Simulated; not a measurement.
Isomers of C5H9N, relaxed with PBE0-D4/def2-TZVP; electronic energies, one conformer each and not always the lowest. Functionals use def2-TZVPP; CBS adds triple-zeta CCSD(T) − MP2 to the MP2 limit of def2-TZVPP and def2-QZVPP.

Order them by energy at frozen-core CCSD(T)/CBS, lowest first. (An estimate is asked.)
A. `CC(C)(C)C#N`
B. `[C-]#[N+]C(C)(C)C`
C. `C1=CCNCC1`
D. `CCC(C)C#N`

A (0.0 kJ/mol), D (6.0 kJ/mol), C (67.7 kJ/mol), B (80.6 kJ/mol).

How do MP2/CBS(def2), PBE0-D4, B3LYP, r2SCAN-D4 place them (kJ/mol, against `CC(C)(C)C#N`)? (An estimate is asked.)

Computed: 
```
             isomer  MP2/CBS(def2)  PBE0-D4  B3LYP  r2SCAN-D4
`[C-]#[N+]C(C)(C)C`           90.9     81.0   79.3       82.4
        `C1=CCNCC1`           77.6     38.9   65.3       56.0
        `CCC(C)C#N`            8.2      2.6    0.0        4.5
```

B3LYP here is the variant with VWN-RPA as its local correlation; programs differ in this.

Wall times of runs on species here: PBE0-D4/def2-TZVP vibrational analysis (4 runs), 99 s to 5.7 min each. They ran on one NVIDIA H100 GPU, with 2 threads of AMD EPYC 7R13. Shared hosts and GPUs; development build.
